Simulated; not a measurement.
The gradient vanishes at this geometry of SiH3.

```xyz
4

Si     0.0000     0.0000     0.0000
H      1.4709     0.0000     0.0000
H     -0.7354     1.2738     0.0000
H     -0.7354    -1.2738     0.0000
```
Charge 0, spin multiplicity 2.

Q: Is this stationary point a minimum or a saddle point for r2SCAN/def2-TZVP, unrestricted as run? Give the evidence from the Hessian.

A: First-order saddle, 638i cm⁻¹. Modes (cm⁻¹): 638i, 912, 912, 2270, 2320, 2320. The lowest imaginary mode moves mainly H2, H3, H4. Stepping along it and relaxing lowers the energy by 16.80 kJ/mol: the bonds are kept, in a shape that is pyramidal, angles summing to 334° (that point against this one: sorted bond angles differing by up to 9°), and the point group is then C3v (minimum). At the final point <S²> = 0.76.
